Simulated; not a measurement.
**C2H7Al: molecular dynamics**

Aim: follow the molecule's vibrations and see whether its bonds hold. The start is relaxed first. Runs: 100 steps of 0.25 fs under a Nosé-Hoover thermostat at 1500 K; 100 steps of 0.5 fs at constant energy, with velocities drawn for 300 K; 100 steps of 1 fs under a Nosé-Hoover thermostat at 3000 K.

Method: RKS PBE0-D4/def2-SVP.

### Step 1. Starting point

Bond lengths: Al1–C2 1.970 Å, C2–H3 1.110 Å, C2–H4 1.110 Å, C2–C5 1.520 Å, C5–H6 1.110 Å, C5–H7 1.110 Å, C5–H8 1.110 Å, Al1–H9 1.560 Å, Al1–H10 1.560 Å. Angles (14 of 15 angles, heavy atoms first): Al1–C2–C5 109.5°, Al1–C2–H3 109.5°, Al1–C2–H4 109.5°, H3–C2–C5 109.4°, H4–C2–C5 109.4°, C2–Al1–H9 120.0°, C2–Al1–H10 120.0°, C2–C5–H6 109.5°, C2–C5–H7 109.5°, C2–C5–H8 109.5°, H3–C2–H4 109.4°, H9–Al1–H10 120.0°, H6–C5–H7 109.4°, H6–C5–H8 109.4°.

As a file:

```xyz
10

Al    0.0000    0.0000    0.0000
C     0.0000    0.0000    1.9700
H    -0.9996   -0.3092    2.3405
H     0.7676   -0.7111    2.3405
C     0.3177    1.3971    2.4774
H     0.9159    1.3257    3.4096
H     0.8975    1.9479    1.7076
H    -0.6280    1.9396    2.6859
H     1.3510    0.0000   -0.7800
H    -1.3510    0.0000   -0.7800
```

### Step 2. Preparing the start

input.yaml

```yaml
crystal:
  periodic: [false, false, false]
  atoms:
    - { symbol: Al, position_ang: [0.0, 0.0, 0.0] }
    - { symbol: C, position_ang: [0.0, 0.0, 1.97] }
    - { symbol: H, position_ang: [-0.9996, -0.3092, 2.3405] }
    - { symbol: H, position_ang: [0.7676, -0.7111, 2.3405] }
    - { symbol: C, position_ang: [0.3177, 1.3971, 2.4774] }
    - { symbol: H, position_ang: [0.9159, 1.3257, 3.4096] }
    - { symbol: H, position_ang: [0.8975, 1.9479, 1.7076] }
    - { symbol: H, position_ang: [-0.628, 1.9396, 2.6859] }
    - { symbol: H, position_ang: [1.351, 0.0, -0.78] }
    - { symbol: H, position_ang: [-1.351, 0.0, -0.78] }
basis:
  gaussian: { orbitals: def2-SVP }
hamiltonian:
  xc: pbe0
  dispersion: d4
relax:
  f_tol: 0.02
  max_steps: 40
```

Started as:

```console
> dft run input.yaml --threads 1 --pin off --max-ram 2048MiB --backend cpu --events-out ev --progress --plain --runs-dir out
```

The log of the run (excerpt; [...] marks lines left out):

```text
Warning: RAYON_NUM_THREADS=1 ignored (pool sized by the plan → 1); use --threads N
[...]
Functional definition: PBE0
[...]
883 factors; integrals over basis functions are off by at most 4.0e-4 eV
[...]
mean field -8774.82773813 eV, -322.4689715845 hartree, gradient 8.4e-5 eV, S^2 0.000000; 0 other end points of the search recorded, 0 dependent functions left out
[...]
reference -8774.82776719 eV, -322.4689726523 hartree; 16, 16 occupied and 65, 65 virtual orbitals, 883 factors
relax step   1: F+E_penalty+E_count = -8774.95167586 eV  Δ(F+E_penalty+E_count) = +0.000e0 eV  max|allowed force component| = 6.505e-1 eV/Å  Δτ_max = 0.0000 Å  (22 SCF iters, accepted)
[...]
relax step   4: F+E_penalty+E_count = -8775.11216210 eV  Δ(F+E_penalty+E_count) = -2.626e-2 eV  max|allowed force component| = 1.030e-1 eV/Å  Δτ_max = 0.2000 Å  (25 SCF iters, accepted)
[...]
relax step   7: F+E_penalty+E_count = -8775.11727280 eV  Δ(F+E_penalty+E_count) = +7.244e-4 eV  max|allowed force component| = 2.298e-1 eV/Å  Δτ_max = 0.0872 Å  (22 SCF iters, rejected (line search))
[...]
relax step  10: F+E_penalty+E_count = -8775.12351964 eV  Δ(F+E_penalty+E_count) = -1.104e-3 eV  max|allowed force component| = 1.565e-1 eV/Å  Δτ_max = 0.1463 Å  (22 SCF iters, accepted)
[...]
relax step  13: F+E_penalty+E_count = -8775.13800327 eV  Δ(F+E_penalty+E_count) = -5.232e-3 eV  max|allowed force component| = 1.193e-1 eV/Å  Δτ_max = 0.1981 Å  (25 SCF iters, accepted)
[...]
relax step  14: F+E_penalty+E_count = -8775.14015042 eV  Δ(F+E_penalty+E_count) = -2.147e-3 eV  max|allowed force component| = 1.131e-1 eV/Å  Δτ_max = 0.0682 Å  (23 SCF iters, accepted)
[...]
883 factors; integrals over basis functions are off by at most 4.2e-4 eV
```

### Step 3. The output, continued: start relaxed

The log, continued (excerpt; [...] marks lines left out):

```text
mean field -8775.02180199 eV, -322.4761032996 hartree, gradient 2.7e-5 eV, S^2 0.000000; 0 other end points of the search recorded, 0 dependent functions left out
[...]
reference -8775.02183135 eV, -322.4761043788 hartree; 16, 16 occupied and 65, 65 virtual orbitals, 883 factors
relax step  15: F+E_penalty+E_count = -8775.14420815 eV  Δ(F+E_penalty+E_count) = -4.058e-3 eV  max|allowed force component| = 9.457e-2 eV/Å  Δτ_max = 0.1063 Å  (22 SCF iters, accepted)
[...]
relax step  17: F+E_penalty+E_count = -8775.14821693 eV  Δ(F+E_penalty+E_count) = -1.304e-3 eV  max|allowed force component| = 1.056e-1 eV/Å  Δτ_max = 0.1071 Å  (22 SCF iters, accepted)
[...]
relax step  19: F+E_penalty+E_count = -8775.15042879 eV  Δ(F+E_penalty+E_count) = -2.212e-3 eV  max|allowed force component| = 4.203e-2 eV/Å  Δτ_max = 0.0576 Å  (23 SCF iters, accepted)
[...]
Atom 0 at    -0.147795    -0.003130    -0.044430 Å, force     0.013362    -0.001710    -0.012030 eV/Å
Atom 1 at    -0.122136     0.117905     1.915933 Å, force    -0.003170     0.002369     0.001682 eV/Å
Atom 2 at    -1.172639     0.024778     2.255240 Å, force     0.000159     0.000260     0.002654 eV/Å
Atom 3 at     0.352721    -0.810652     2.289463 Å, force    -0.000536     0.000632    -0.002218 eV/Å
Atom 4 at     0.536719     1.346976     2.541182 Å, force    -0.000147     0.001174    -0.005234 eV/Å
Atom 5 at     0.500315     1.328559     3.643252 Å, force     0.000149    -0.000010    -0.001266 eV/Å
Atom 6 at     1.597822     1.432946     2.255840 Å, force    -0.005251    -0.000056     0.001384 eV/Å
Atom 7 at     0.049782     2.281715     2.218791 Å, force     0.002921    -0.004383     0.002354 eV/Å
Atom 8 at     0.491331     1.141005    -0.955943 Å, force    -0.005051    -0.001758     0.005886 eV/Å
Atom 9 at    -0.815020    -1.270101    -0.747829 Å, force    -0.002438     0.003483     0.006787 eV/Å
Dipole moment:    -0.004454     0.001941     0.158678 e Å
```

Wall time 35 s (1 thread of Intel Xeon 6975P-C (Granite Rapids), shared host); peak memory 0.17 GiB.

Relaxation path:

```tsv
step	energy from step 1 (eV)	largest force component (eV/Å)
1	0.0000	0.6505
2	-0.1099	0.2888
3	-0.1342	0.1743
4	-0.1605	0.1030
5	-0.1663	0.0926
6x	-0.1640	0.2587
7x	-0.1656	0.2298
8	-0.1684	0.0357
9	-0.1707	0.0878
10	-0.1718	0.1565
11	-0.1744	0.1125
12	-0.1811	0.0933
13	-0.1863	0.1193
14	-0.1885	0.1131
15	-0.1925	0.0946
16	-0.1952	0.0818
17	-0.1965	0.1056
18x	-0.1961	0.1548
19	-0.1988	0.0420
20	-0.1994	0.0408
21	-0.1999	0.0635
22	-0.2002	0.0484
23	-0.2005	0.0091
24	-0.2006	0.0066
25	-0.2006	0.0134
```

Step 1 is the start. 3 steps were tried and not accepted (6, 7, 18; marked x where the table lists them).

After: Bond lengths: Al1–C2 1.964 Å, C2–H3 1.108 Å, C2–H4 1.108 Å, C2–C5 1.528 Å, C5–H6 1.103 Å, C5–H7 1.102 Å, C5–H8 1.102 Å, Al1–H9 1.596 Å, Al1–H10 1.595 Å. Angles (14 of 15 angles, heavy atoms first): Al1–C2–C5 117.6°, Al1–C2–H3 106.7°, Al1–C2–H4 106.9°, H3–C2–C5 110.6°, H4–C2–C5 110.6°, C2–Al1–H9 121.4°, C2–Al1–H10 119.6°, C2–C5–H6 112.4°, C2–C5–H7 111.8°, C2–C5–H8 111.8°, H3–C2–H4 103.5°, H9–Al1–H10 119.0°, H6–C5–H7 107.0°, H6–C5–H8 107.0°.

### Step 4. Run 1

100 steps of 0.25 fs under a Nosé-Hoover thermostat at 1500 K, from the relaxed start.

input.yaml

```yaml
crystal:
  periodic: [false, false, false]
  atoms:
    - { symbol: Al, position_ang: [-0.147795, -0.00313, -0.04443] }
    - { symbol: C, position_ang: [-0.122136, 0.117905, 1.915933] }
    - { symbol: H, position_ang: [-1.172639, 0.024778, 2.25524] }
    - { symbol: H, position_ang: [0.352721, -0.810652, 2.289463] }
    - { symbol: C, position_ang: [0.536719, 1.346976, 2.541182] }
    - { symbol: H, position_ang: [0.500315, 1.328559, 3.643252] }
    - { symbol: H, position_ang: [1.597822, 1.432946, 2.25584] }
    - { symbol: H, position_ang: [0.049782, 2.281715, 2.218791] }
    - { symbol: H, position_ang: [0.491331, 1.141005, -0.955943] }
    - { symbol: H, position_ang: [-0.81502, -1.270101, -0.747829] }
basis:
  gaussian: { orbitals: def2-SVP }
hamiltonian:
  xc: pbe0
  dispersion: d4
md:
  timestep: 0.25
  n_steps: 100
  ensemble: nvt_nose_hoover
  temperature: 1500.0
  initial_velocities: maxwell_boltzmann
  seed: 235627
  nose_hoover: { tau: 20.0, chain_length: 1 }
```

Started as:

```console
> dft run input.yaml --threads 1 --pin off --max-ram 2048MiB --backend cpu --events-out ev --progress --plain --runs-dir out
```

The log of the run (excerpt; [...] marks lines left out):

```text
Warning: RAYON_NUM_THREADS=1 ignored (pool sized by the plan → 1); use --threads N
[...]
[... 1 set-up line as earlier in the session ...]
[...]
882 factors; integrals over basis functions are off by at most 4.2e-4 eV
[...]
mean field -8775.02994804 eV, -322.4764026616 hartree, gradient 3.2e-5 eV, S^2 0.000000; 0 other end points of the search recorded, 0 dependent functions left out
[...]
reference -8775.02997716 eV, -322.4764037317 hartree; 16, 16 occupied and 65, 65 virtual orbitals, 882 factors
md step     0: t =     0.00 fs  T =  1500.0 K  F+E_penalty+E_count = -8775.15223450 eV  E_kin = 1.551120 eV  conserved = -8773.60111451 eV  (22 SCF iters)
[...]
md step    13: t =     3.25 fs  T =  1046.3 K  F+E_penalty+E_count = -8774.67896961 eV  E_kin = 1.081964 eV  conserved = -8773.59987624 eV  (23 SCF iters)
[...]
md step    26: t =     6.50 fs  T =   763.5 K  F+E_penalty+E_count = -8774.37041084 eV  E_kin = 0.789502 eV  conserved = -8773.60003770 eV  (24 SCF iters)
[...]
md step    39: t =     9.75 fs  T =   739.9 K  F+E_penalty+E_count = -8774.31758258 eV  E_kin = 0.765147 eV  conserved = -8773.60021355 eV  (23 SCF iters)
[...]
md step    50: t =    12.50 fs  T =   756.2 K  F+E_penalty+E_count = -8774.28637417 eV  E_kin = 0.782022 eV  conserved = -8773.59968088 eV  (24 SCF iters)
md step    51: t =    12.75 fs  T =   745.7 K  F+E_penalty+E_count = -8774.27053969 eV  E_kin = 0.771098 eV  conserved = -8773.59947090 eV  (24 SCF iters)
```

### Step 5. More of the same log: dynamics from the start

Output, continued (excerpt; [...] marks lines left out):

```text
md step    52: t =    13.00 fs  T =   745.3 K  F+E_penalty+E_count = -8774.26523717 eV  E_kin = 0.770722 eV  conserved = -8773.59933076 eV  (23 SCF iters)
[...]
md step    64: t =    16.00 fs  T =  1265.6 K  F+E_penalty+E_count = -8774.71709404 eV  E_kin = 1.308694 eV  conserved = -8773.60069805 eV  (23 SCF iters)
[...]
md step    76: t =    19.00 fs  T =  1127.6 K  F+E_penalty+E_count = -8774.45334471 eV  E_kin = 1.165982 eV  conserved = -8773.59967009 eV  (22 SCF iters, 3 dispersion substeps)
[...]
md step    88: t =    22.00 fs  T =  1174.7 K  F+E_penalty+E_count = -8774.37878242 eV  E_kin = 1.214683 eV  conserved = -8773.60068999 eV  (23 SCF iters, 3 dispersion substeps)
[...]
md step    99: t =    24.75 fs  T =   774.0 K  F+E_penalty+E_count = -8773.85958506 eV  E_kin = 0.800379 eV  conserved = -8773.59898823 eV  (23 SCF iters)
[...]
Atom 0 at    -0.201204    -0.029052    -0.111939 Å, force    -1.181269    -0.310333     0.526946 eV/Å
Atom 1 at     0.099829     0.254769     1.859869 Å, force    -0.122721    -5.278436    -1.903274 eV/Å
Atom 2 at    -0.823097    -0.116704     2.346216 Å, force    -0.038234    -0.789995    -0.797179 eV/Å
Atom 3 at     0.830107    -0.676769     1.891277 Å, force    -1.038118     1.077388     0.272235 eV/Å
Atom 4 at     0.472258     1.315377     2.735518 Å, force     0.300691     1.286020     0.607987 eV/Å
Atom 5 at    -0.286902     1.479999     3.448055 Å, force    -0.865324     0.175935     1.565265 eV/Å
Atom 6 at     1.423015     1.421826     3.166684 Å, force     1.806830    -0.429913     0.794521 eV/Å
Atom 7 at     0.375697     2.104743     2.100341 Å, force     0.040075     3.657900    -1.448813 eV/Å
Atom 8 at     0.607805     0.333424    -1.434921 Å, force     0.236780     0.126057     0.184358 eV/Å
Atom 9 at    -1.569460    -0.978705    -0.399409 Å, force     0.861290     0.485378     0.197954 eV/Å
Dipole moment:     0.128181     0.120252     0.183703 e Å
```

Run time: 2.2 min. Hardware: 1 thread of Intel Xeon 6975P-C (Granite Rapids), shared host; peak memory 0.16 GiB.

### Step 6. Frames and traces

One step in 4; energies are changes from step 0:

```tsv
time (fs)	T (K)	potential energy change (meV/atom)	conserved energy change (meV/atom)
0.0	1500	0.0	0.00
1.0	1394	11.0	0.05
2.0	1182	33.1	0.14
3.0	1058	46.1	0.14
4.0	1030	49.2	0.08
5.0	973	55.5	0.06
6.0	842	69.7	0.09
7.0	690	86.1	0.13
8.0	606	95.5	0.15
9.0	649	92.0	0.13
10.0	771	80.6	0.07
11.0	843	74.7	0.04
12.0	795	81.6	0.09
13.0	745	88.7	0.18
14.0	869	78.0	0.14
15.0	1104	56.5	0.06
16.0	1266	43.5	0.04
17.0	1283	45.8	0.07
18.0	1205	57.9	0.11
19.0	1128	69.9	0.14
20.0	1125	74.1	0.14
21.0	1179	72.5	0.09
22.0	1175	77.3	0.04
23.0	1017	97.9	0.09
24.0	811	123.0	0.20
25.0	793	128.1	0.19
```

time (fs), T (K) and a bar:
```
      0.0       1500 ##############################
      1.0       1394 ##########################
      2.2       1138 ##################
      3.2       1046 ##############
      4.2       1022 ##############
      5.5        915 ##########
      6.5        763 #####
      7.5        634 
      8.8        627 
      9.8        740 ####
     10.8        836 #######
     12.0        795 ######
     13.0        745 ####
     14.2        925 ##########
     15.2       1157 ##################
     16.2       1283 #######################
     17.5       1251 #####################
     18.5       1160 ##################
     19.5       1115 #################
     20.8       1166 ###################
     21.8       1189 ###################
     22.8       1070 ###############
     24.0        811 ######
     25.0        793 ######
```

### Step 7. Frames from the trajectory

Positions (Å) and forces (eV/Å):

```xyz
10
time_fs=3.0 T=1058 dE=0.4612
Al   -0.155    0.005   -0.048   -0.713   -1.824    0.245
C    -0.102    0.090    1.882    0.755    0.624    1.040
H    -1.177   -0.031    2.146    0.235   -0.149    0.278
H     0.458   -0.855    2.273   -0.953    1.356   -0.477
C     0.522    1.392    2.572    0.246   -3.987   -0.658
H     0.431    1.292    3.629   -0.130    0.158    1.279
H     1.569    1.351    2.336    1.141    0.026    0.009
H     0.238    2.338    2.266   -1.409    2.161   -0.973
H     0.542    0.995   -0.952    0.474    0.851   -0.837
H    -0.932   -1.365   -0.613    0.353    0.785    0.094
10
time_fs=6.2 T=803 dE=0.7393
Al   -0.165    0.007   -0.051   -0.419   -1.740   -0.321
C    -0.076    0.065    1.853   -0.179    3.034    0.848
H    -1.159   -0.105    2.055    0.301   -0.069    0.481
H     0.493   -0.795    2.219   -0.049   -0.220    0.208
C     0.509    1.414    2.600    0.801   -1.087   -0.655
H     0.346    1.273    3.703    0.016    0.596   -0.725
H     1.616    1.269    2.429   -0.665    0.407    0.396
H     0.329    2.528    2.250   -0.387   -2.349    0.427
H     0.637    0.907   -1.020    0.133    0.435   -0.535
H    -1.026   -1.396   -0.459    0.447    0.995   -0.125
10
time_fs=9.5 T=708 dE=0.8650
Al   -0.176    0.003   -0.055    0.656   -0.595   -1.161
C    -0.051    0.066    1.831   -0.429    4.028    0.904
H    -1.114   -0.185    2.010    0.023    0.140    0.607
H     0.527   -0.756    2.183    0.673   -1.117    0.502
C     0.502    1.425    2.623    0.766   -1.605   -0.219
H     0.260    1.308    3.724    0.034    0.500   -0.983
H     1.615    1.225    2.558   -0.772    0.570    0.209
H     0.373    2.527    2.263   -0.416   -2.078    0.265
H     0.743    0.861   -1.139   -0.663   -0.326    0.370
H    -1.080   -1.332   -0.317    0.127    0.483   -0.497
10
time_fs=12.5 T=756 dE=0.8659
Al   -0.185   -0.003   -0.063    1.465    0.365   -1.236
C    -0.029    0.095    1.818    1.096    1.437    2.113
H    -1.066   -0.249    2.022    0.066    0.417    0.554
H     0.602   -0.795    2.185   -0.691    0.975   -0.545
C     0.500    1.421    2.643   -0.190   -5.138   -0.050
H     0.177    1.385    3.668   -0.513    0.012    0.799
H     1.557    1.230    2.699    1.012    0.190    0.019
H     0.374    2.373    2.286   -0.829    2.643   -1.594
H     0.788    0.793   -1.223   -0.920   -0.496    0.707
H    -1.120   -1.230   -0.227   -0.496   -0.405   -0.766
10
time_fs=15.5 T=1202 dE=0.4814
Al   -0.189   -0.008   -0.075    1.287    0.437   -0.623
C     0.001    0.137    1.819    0.701    0.034    1.953
H    -1.009   -0.278    2.082    0.251    0.696    0.279
H     0.633   -0.769    2.147   -0.496    0.901   -0.576
C     0.498    1.385    2.663   -0.653   -1.025   -0.520
H     0.052    1.467    3.660   -0.274   -0.285    0.169
H     1.565    1.257    2.848    0.367    0.243   -0.154
H     0.314    2.367    2.200    0.116   -0.123   -0.264
H     0.758    0.681   -1.253   -0.637   -0.255    0.465
H    -1.203   -1.153   -0.198   -0.662   -0.623   -0.729
10
time_fs=18.8 T=1142 dE=0.6744
Al   -0.190   -0.012   -0.090   -0.521   -0.609    0.808
C     0.039    0.186    1.834   -1.048   -0.092    0.093
H    -0.925   -0.245    2.176   -0.176    0.466    0.000
H     0.634   -0.673    2.056    1.153   -1.288    0.171
C     0.490    1.335    2.682   -0.239    3.684    0.396
H    -0.107    1.530    3.658    0.795   -0.716   -1.296
H     1.598    1.310    2.998   -1.422    0.130   -0.676
H     0.257    2.367    2.078    0.995   -2.048    1.477
H     0.667    0.534   -1.248    0.322    0.344   -0.575
H    -1.352   -1.119   -0.235    0.141    0.128   -0.400
10
time_fs=22.0 T=1175 dE=0.7735
Al   -0.193   -0.019   -0.104   -1.768   -0.983    1.627
C     0.072    0.233    1.853   -0.569   -3.470   -1.429
H    -0.854   -0.168    2.276   -0.483   -0.310   -0.285
H     0.725   -0.666    1.966    0.099   -0.086    0.101
C     0.480    1.312    2.705    0.291    3.633    0.931
H    -0.207    1.528    3.548    0.243   -0.526    0.114
H     1.513    1.377    3.093   -0.110   -0.248   -0.271
H     0.290    2.191    2.080    0.605    0.882    0.335
H     0.602    0.410   -1.299    0.872    0.527   -1.090
H    -1.498   -1.073   -0.316    0.819    0.581   -0.033
10
time_fs=25.0 T=793 dE=1.2808
Al   -0.201   -0.029   -0.112   -1.181   -0.310    0.527
C     0.100    0.255    1.860   -0.123   -5.278   -1.903
H    -0.823   -0.117    2.346   -0.038   -0.790   -0.797
H     0.830   -0.677    1.891   -1.038    1.077    0.272
C     0.472    1.315    2.736    0.301    1.286    0.608
H    -0.287    1.480    3.448   -0.865    0.176    1.565
H     1.423    1.422    3.167    1.807   -0.430    0.794
H     0.376    2.105    2.100    0.040    3.658   -1.449
H     0.608    0.333   -1.435    0.237    0.126    0.184
H    -1.569   -0.979   -0.399    0.861    0.485    0.198
```

On run 1: Against a set 1500 K the second half averages 1058 K with a spread of 179 K; 77 meV/atom has gone into potential energy, and a thermostat that acts over some 20 fs has not made it up in 25 fs. The conserved energy strays from its start by at most 0.22 meV/atom, 0.2 % of the mean kinetic energy, so a step of 0.25 fs is short enough over this time. No bond forms or breaks.

### Step 8. Run 2

100 steps of 0.5 fs at constant energy, with velocities drawn for 300 K, starting from the last frame of an earlier run, with new velocities. H is given a mass of 3.016 u.

input.yaml

```yaml
crystal:
  periodic: [false, false, false]
  atoms:
    - { symbol: Al, position_ang: [-0.201204, -0.029052, -0.111939] }
    - { symbol: C, position_ang: [0.099829, 0.254769, 1.859869] }
    - { symbol: H, position_ang: [-0.823097, -0.116704, 2.346216] }
    - { symbol: H, position_ang: [0.830107, -0.676769, 1.891277] }
    - { symbol: C, position_ang: [0.472258, 1.315377, 2.735518] }
    - { symbol: H, position_ang: [-0.286902, 1.479999, 3.448055] }
    - { symbol: H, position_ang: [1.423015, 1.421826, 3.166684] }
    - { symbol: H, position_ang: [0.375697, 2.104743, 2.100341] }
    - { symbol: H, position_ang: [0.607805, 0.333424, -1.434921] }
    - { symbol: H, position_ang: [-1.56946, -0.978705, -0.399409] }
basis:
  gaussian: { orbitals: def2-SVP }
hamiltonian:
  xc: pbe0
  dispersion: d4
md:
  timestep: 0.5
  n_steps: 100
  ensemble: nve
  temperature: 300.0
  initial_velocities: maxwell_boltzmann
  seed: 444060
  masses: [{ species: H, mass: 3.016 }]
```

Started as:

```console
> dft run input.yaml --threads 1 --pin off --max-ram 2048MiB --backend cpu --events-out ev --progress --plain --runs-dir out
```

The log of the run (excerpt; [...] marks lines left out):

```text
Warning: RAYON_NUM_THREADS=1 ignored (pool sized by the plan → 1); use --threads N
[...]
[... 1 set-up line as earlier in the session ...]
[...]
885 factors; integrals over basis functions are off by at most 3.4e-4 eV
[...]
mean field -8773.75253504 eV, -322.4294585998 hartree, gradient 5.5e-5 eV, S^2 0.000000; 0 other end points of the search recorded, 0 dependent functions left out
[...]
reference -8773.75256457 eV, -322.4294596850 hartree; 16, 16 occupied and 65, 65 virtual orbitals, 885 factors
md step     0: t =     0.00 fs  T =   300.0 K  F+E_penalty+E_count = -8773.87139872 eV  E_kin = 0.310224 eV  conserved = -8773.56117472 eV  (22 SCF iters)
[...]
md step    12: t =     6.00 fs  T =   765.2 K  F+E_penalty+E_count = -8774.35434825 eV  E_kin = 0.791311 eV  conserved = -8773.56303681 eV  (24 SCF iters)
[...]
md step    24: t =    12.00 fs  T =   832.8 K  F+E_penalty+E_count = -8774.42402966 eV  E_kin = 0.861198 eV  conserved = -8773.56283145 eV  (23 SCF iters)
[...]
md step    36: t =    18.00 fs  T =   529.3 K  F+E_penalty+E_count = -8774.10946195 eV  E_kin = 0.547386 eV  conserved = -8773.56207568 eV  (24 SCF iters)
[...]
md step    48: t =    24.00 fs  T =   369.9 K  F+E_penalty+E_count = -8773.94498538 eV  E_kin = 0.382545 eV  conserved = -8773.56244058 eV  (23 SCF iters)
md step    49: t =    24.50 fs  T =   343.4 K  F+E_penalty+E_count = -8773.91735832 eV  E_kin = 0.355137 eV  conserved = -8773.56222119 eV  (23 SCF iters)
```

[end of part 1 of 2]
